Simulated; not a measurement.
AlCGe⁺, triplet in cc-pVTZ: errors against UCCSDT(Q)

Geometry: that of the AlCGe, doublet, kept fixed.

```xyz
3

Al    0.0000    0.0000    1.7852
C     0.0000    0.0000   -0.0215
Ge    0.0000    0.0000   -1.7637
```

Basis cc-pVTZ. Correlated methods freeze the noble-gas cores and the filled d shells of p-block atoms, which leaves 10 electrons in 87 orbitals. Prefix R: restricted or restricted open-shell reference; prefix U: unrestricted. Active spaces: valence = (10e, 12o) chosen from the atoms' valence shells. No spin–orbit coupling is included, and no scalar relativity.

Full CI isn't at hand for all of this; UCCSDT(Q) serves as the reference, and is uncertain by about the last step of the cluster series. The frozen core follows each run's orbitals, which can shift R against U totals by a few meV for light atoms and by up to 0.1 eV past Ca.

- UHF ⟨S²⟩: 2.041
- T1 diagnostic (RCCSD): 0.0359
- largest doubles amplitude (RCCSD): 0.053
- T1 diagnostic (UCCSD): 0.0309

| level | E − E(RHF) (eV) |
| --- | --- |
| UHF | -0.1423 |
| UMP2 | -6.3092 |
| UCCSD | -6.9859 |
| UCCSD(T) | -7.3897 |

(1) Estimate how far UCCSDT(Q) in cc-pVTZ lies from UCCSD(T). The table doesn't fix it; the size of (T) and the diagnostics are the guide.

(1) UCCSDT(Q) in cc-pVTZ lies 7.7 kJ/mol below UCCSD(T), which is 20 % of the (T) step (-39.0 kJ/mol). T1 is raised, but (T) still catches most of what CCSD lacks. The miss exceeds 1 kcal/mol.

The other levels:

```tsv
level	E − E(UCCSDT(Q)) (kJ/mol)	share of correlation (%)	wall time
UCCSDT	3.6	99.50	–
```

The correlation energy at UCCSDT(Q), counted from RHF, is -7.470 eV. That run took 54 s on 2 threads of AMD EPYC 7R13 with a shared H100 80 GB, shared host.

Run but not shown, since their state or frozen core can't be matched to the reference's or they repeat it: RHF, RMP2, RCCSD, RCCSD(T), BCCD(T), RCCSDT, RCCSDT(Q), CASSCF (valence space), NEVPT2 (valence space).

Times hold each run's SCF and search for its determinant on a shared host, so for small cases they say little of a method's own cost.

Natural occupations of CASSCF (valence space) about the gap: 1.977 1.965 1.938 1.927 1.005 0.987 0.058 0.054 0.026 0.025; effectively unpaired electrons, Σ n²(2−n)², 2.07.
